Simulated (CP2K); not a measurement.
# PH3F+ (SMILES F[PH3+]) at 3 levels

Wanted: a comparison of 3 runs (GFN2-xTB, PM6, GFN1-xTB) of PH3F+. 

The results are computed with CP2K 2026.2.

## Step 1: The molecule

PH3F+: 5 atoms, total charge +1, spin state singlet. SMILES: `F[PH3+]`. Geometry: relaxed at GFN2-xTB.

Bond lengths: F1–P2 1.558 Å, P2–H3 1.382 Å, P2–H4 1.383 Å, P2–H5 1.383 Å. Angles: F1–P2–H3 102.8°, F1–P2–H4 102.8°, F1–P2–H5 102.8°, H3–P2–H4 115.3°, H3–P2–H5 115.3°, H4–P2–H5 115.3°.

## Step 2: Energy and forces at GFN2-xTB (run 1)

The input, run.inp:

```
&GLOBAL
   PROJECT_NAME run
   RUN_TYPE ENERGY_FORCE
   PRINT_LEVEL MEDIUM
&END GLOBAL

&FORCE_EVAL
   METHOD Quickstep
   &DFT
      CHARGE 1
      &QS
         METHOD XTB
         EPS_DEFAULT 1.0E-10
         &XTB
            GFN_TYPE TBLITE
            &TBLITE
               METHOD GFN2
            &END TBLITE
            CHECK_ATOMIC_CHARGES F
         &END XTB
      &END QS
      &POISSON
         PERIODIC NONE
         POISSON_SOLVER ANALYTIC
      &END POISSON
      &SCF
         SCF_GUESS ATOMIC
         EPS_SCF 1.0E-06
         MAX_SCF 150
         ADDED_MOS 2
         &DIAGONALIZATION
            ALGORITHM STANDARD
         &END DIAGONALIZATION
         &MIXING
            METHOD DIRECT_P_MIXING
            ALPHA 0.4
         &END MIXING
      &END SCF
      &PRINT
         &MOMENTS
            PERIODIC F
            REFERENCE COM
            MAX_MOMENT 1
         &END MOMENTS
         &MO ON
            ENERGIES T
            OCCUPATION_NUMBERS T
            NDIGITS 6
            &EACH
               QS_SCF 0
            &END EACH
            ADD_LAST NUMERIC
         &END MO
         &HIRSHFELD OFF
         &END HIRSHFELD
      &END PRINT
   &END DFT
   &SUBSYS
      &CELL
         ABC 14.1 14.2 14.2
         PERIODIC NONE
      &END CELL
      &COORD
         F     -1.365490     0.250400     0.341100
         P      0.122590    -0.022380    -0.030680
         H      0.038180    -0.428620    -1.349370
         H      0.486130    -1.008290     0.868130
         H      0.718590     1.208890     0.170830
      &END COORD
      &TOPOLOGY
         &CENTER_COORDINATES
         &END CENTER_COORDINATES
      &END TOPOLOGY
   &END SUBSYS
   &PRINT
      &FORCES ON
      &END FORCES
   &END PRINT
&END FORCE_EVAL
```

Started as:

```bash
OMP_NUM_THREADS=1 cp2k.psmp -i run.inp -o run.out
```

What it wrote:

```text
CP2K| version string:                                       CP2K version 2026.2
[...]
 GLOBAL| Method name                                                        CP2K
[...]
 GLOBAL| Run type                                                   ENERGY_FORCE
[...]
                             - Atoms:                                          5
[...]
                             - Spherical basis functions:                     16
[...]
 Number of electrons:                                                         14
[...]
  *** SCF run converged in    10 steps ***
[...]
  Fermi energy:                                                -0.48339503278299
[...]
 TB_DIPOLE| Moment [Debye]          4.10338506      -0.75202101      -1.02500999
 TB_DIPOLE| Derivative [a.u.]       0.00000000       0.00000000       0.00000000
[...]
 ENERGY| Total FORCE_EVAL ( QS ) energy [hartree]             -8.330755408727399
 FORCES| Atomic forces [hartree/bohr]
 FORCES|   Atom     x               y               z               |f|
 FORCES|      1 -6.47210082E-05  2.28232592E-05  2.12892985E-05   7.18536310E-05
 FORCES|      2  1.14321812E-04 -3.91599344E-05  8.79669239E-05   1.49469585E-04
 FORCES|      3 -2.32620076E-05 -2.61748833E-05 -1.34530692E-04   1.39013498E-04
 FORCES|      4 -1.49745038E-05  4.37548322E-06  1.66695637E-05   2.28310090E-05
 FORCES|      5 -1.13642928E-05  3.81360753E-05  8.60490624E-06   4.07130421E-05
 FORCES| Sum    -4.94463953E-17 -2.08166817E-17  4.33663928E-17
 FORCES| Total atomic force                                       6.89849569E-17
[...]
```

Wall time 0.22 s (1 thread of Arm Neoverse V2, shared host).

## Step 3: Energy and forces at PM6 (run 2)

The input, molecule.xyz:

```xyz
5

F     -1.365490     0.250400     0.341100
P      0.122590    -0.022380    -0.030680
H      0.038180    -0.428620    -1.349370
H      0.486130    -1.008290     0.868130
H      0.718590     1.208890     0.170830
```

The input, job.inp:

```
&GLOBAL
   PROJECT job
   RUN_TYPE ENERGY_FORCE
   PRINT_LEVEL MEDIUM
&END GLOBAL
&FORCE_EVAL
   METHOD QS
   &DFT
      CHARGE 1
      &QS
         METHOD PM6
         EPS_DEFAULT 1.0E-10
         &SE
            &COULOMB
               CUTOFF [angstrom] 50
               RC_RANGE [angstrom] 0
            &END COULOMB
            &EXCHANGE
               CUTOFF [angstrom] 50
               RC_RANGE [angstrom] 0
            &END EXCHANGE
         &END SE
      &END QS
      # isolated system
      &POISSON
         PERIODIC NONE
         POISSON_SOLVER ANALYTIC
      &END POISSON
      # SCF settings
      &SCF
         SCF_GUESS ATOMIC
         EPS_SCF 1.0E-07
         MAX_SCF 40
         &OT
            MINIMIZER DIIS
            PRECONDITIONER FULL_SINGLE_INVERSE
         &END OT
         &OUTER_SCF
            EPS_SCF 1.0E-07
            MAX_SCF 10
         &END OUTER_SCF
      &END SCF
      # extra output
      &PRINT
         &MOMENTS
            PERIODIC F
            REFERENCE COM
            MAX_MOMENT 1
         &END MOMENTS
         &MO_CUBES
            NLUMO 5
            NHOMO -1
            WRITE_CUBE F
         &END MO_CUBES
         &HIRSHFELD OFF
         &END HIRSHFELD
      &END PRINT
   &END DFT
   &SUBSYS
      &CELL
         ABC 18.1 18.2 18.2
         PERIODIC NONE
      &END CELL
      &TOPOLOGY
         COORD_FILE_NAME molecule.xyz
         COORD_FILE_FORMAT XYZ
         &CENTER_COORDINATES
         &END CENTER_COORDINATES
      &END TOPOLOGY
   &END SUBSYS
   # extra output
   &PRINT
      &FORCES ON
      &END FORCES
   &END PRINT
&END FORCE_EVAL
```

Started as:

```bash
OMP_NUM_THREADS=1 cp2k.psmp -i job.inp > job.out 2>&1
```

What it wrote:

```text
CP2K| version string:                                       CP2K version 2026.2
[...]
 GLOBAL| Method name                                                        CP2K
[...]
 GLOBAL| Run type                                                   ENERGY_FORCE
[...]
                             - Atoms:                                          5
[...]
                             - Spherical basis functions:                     16
[...]
 Number of electrons:                                                         14
[...]
     1 OT DIIS     0.80E-01    0.0     0.59475346       -20.2102769255 -2.02E+01
[...]
    16 OT DIIS     0.80E-01    0.0     0.00000008       -23.7940403419 -2.06E-13
  *** SCF run converged in    16 steps ***
  Core-core repulsion energy [eV]:                            516.79139923836578
  Core Hamiltonian energy [eV]:                             -1051.34807851471851
  Two-electron integral energy [eV]:                         -225.82417193194863
  Electronic energy [eV]:                                   -1164.26016448069277
  Total energy [eV]:                                         -647.46876524232687
  Atomic reference energy [eV]:                               652.44063310213164
  Heat of formation [kcal/mol]:                               114.65400567892321
[...]
 SE_DIPOLE| Moment [Debye]         -3.93267775       0.72066161       0.98208491
 SE_DIPOLE| Derivative [a.u.]       0.00000000       0.00000000       0.00000000
 *** WARNING in qs_scf_post_se.F:140 :: Printing of MO cube files not ***
 *** implemented for Semi-Empirical method.                           ***
 ENERGY| Total FORCE_EVAL ( QS ) energy [hartree]            -23.794040341918631
 FORCES| Atomic forces [hartree/bohr]
 FORCES|   Atom     x               y               z               |f|
 FORCES|      1 -1.54023111E-02  2.83760321E-03  3.85843163E-03   1.61298070E-02
 FORCES|      2 -3.98344555E-02  7.30435120E-03  1.01468074E-02   4.17503903E-02
 FORCES|      3  7.29139079E-03 -1.38508399E-02 -4.16442542E-02   4.44888081E-02
 FORCES|      4  2.05330777E-02 -3.09195400E-02  2.41270583E-02   4.42689528E-02
 FORCES|      5  2.74122980E-02  3.46284255E-02  3.51195688E-03   4.43045796E-02
 FORCES| Sum    -8.32667268E-17  8.32667268E-17 -1.43982049E-16
 FORCES| Total atomic force                                       1.86004102E-16
[...]
```

Run time: 0.5 s. Hardware: 1 thread of Arm Neoverse V2, shared host.

## Step 4: The energy at GFN1-xTB (run 3)

The input, molecule.pdb:

```
HETATM    1 F    MOL A   1      -1.365   0.250   0.341  1.00  0.00           F
HETATM    2 P    MOL A   1       0.123  -0.022  -0.031  1.00  0.00           P
HETATM    3 H    MOL A   1       0.038  -0.429  -1.349  1.00  0.00           H
HETATM    4 H    MOL A   1       0.486  -1.008   0.868  1.00  0.00           H
HETATM    5 H    MOL A   1       0.719   1.209   0.171  1.00  0.00           H
END
```

The input, calc.inp:

```
&GLOBAL
    PROJECT_NAME calc
    RUN_TYPE ENERGY
    PRINT_LEVEL MEDIUM
&END

&FORCE_EVAL
    METHOD QS
    &DFT
        CHARGE 1
        MULTIPLICITY 1
        &QS
            METHOD XTB
            EPS_DEFAULT 1.0E-10
            &XTB
                GFN_TYPE 1
                CHECK_ATOMIC_CHARGES F
            &END
        &END
        # cluster boundary conditions
        &POISSON
            PERIODIC NONE
            POISSON_SOLVER ANALYTIC
        &END
        &SCF
            SCF_GUESS ATOMIC
            EPS_SCF 1.0E-06
            MAX_SCF 150
            LEVEL_SHIFT 0.3
            &DIAGONALIZATION
                ALGORITHM STANDARD
            &END
            &MIXING
                METHOD DIRECT_P_MIXING
                ALPHA 0.4
            &END
        &END
        # extra output
        &PRINT
            &MOMENTS
                PERIODIC F
                REFERENCE COM
                MAX_MOMENT 1
            &END
            &MO ON
                ENERGIES T
                OCCUPATION_NUMBERS T
                NDIGITS 6
                &EACH
                    QS_SCF 0
                &END
                ADD_LAST NUMERIC
            &END
            &HIRSHFELD OFF
            &END
        &END
    &END
    # structure
    &SUBSYS
        # box in angstrom
        &CELL
            ABC [angstrom] 10.1 10.2 10.2
            PERIODIC NONE
        &END
        &TOPOLOGY
            COORD_FILE_NAME molecule.pdb
            COORD_FILE_FORMAT PDB
            CONN_FILE_FORMAT OFF
            &CENTER_COORDINATES
            &END
        &END
    &END
&END
```

Started as:

```bash
OMP_NUM_THREADS=1 cp2k.psmp -i calc.inp > calc.out 2>&1
```

What it wrote:

```text
CP2K| version string:                                       CP2K version 2026.2
[...]
 GLOBAL| Method name                                                        CP2K
[...]
 GLOBAL| Run type                                                         ENERGY
[...]
                             - Atoms:                                          5
[...]
                             - Spherical basis functions:                     19
[...]
 Number of electrons:                                                         14
[...]
     1 P_Mix/Diag. 0.40E+00    0.0     1.68062675        -8.6495590073 -8.65E+00
[...]
    25 DIIS/Diag.  0.16E-05    0.0     0.00000049        -8.9156835017 -2.66E-12
  *** SCF run converged in    25 steps ***
[...]
 TB_DIPOLE| Moment [Debye]          3.58913344      -0.65703623      -0.89625111
 TB_DIPOLE| Derivative [a.u.]       0.00000000       0.00000000       0.00000000
[...]
 ENERGY| Total FORCE_EVAL ( QS ) energy [hartree]             -8.915683501728758
[...]
```

Run time: 0.28 s. Hardware: 1 thread of Arm Neoverse V2, shared host.

## Step 5: Overview of the runs

```
run     level  SCF convergence threshold  SCF iteration cap  solver  energy (Eh)  HOMO energy (eV)  LUMO energy (eV)  HOMO–LUMO gap (eV)  wall time
  1  GFN2-xTB                      1e-06                150    DIAG    -8.330755            -19.84            -12.24                7.60     0.22 s
  2       PM6                      1e-07                 40      OT   -23.794040                 –                 –                   –      0.5 s
  3  GFN1-xTB                      1e-06                150    DIAG    -8.915684            -22.35            -15.38                6.97     0.28 s
```

## Step 6: Results

```
                quantity         value
     run 3: total energy   -8.91568 Eh
      run 3: HOMO energy     -22.35 eV
      run 3: LUMO energy     -15.38 eV
    run 3: HOMO–LUMO gap       6.97 eV
run 3: dispersion energy  -2.07 kJ/mol
```

All runs together took 1 s, the longest 0.5 s.
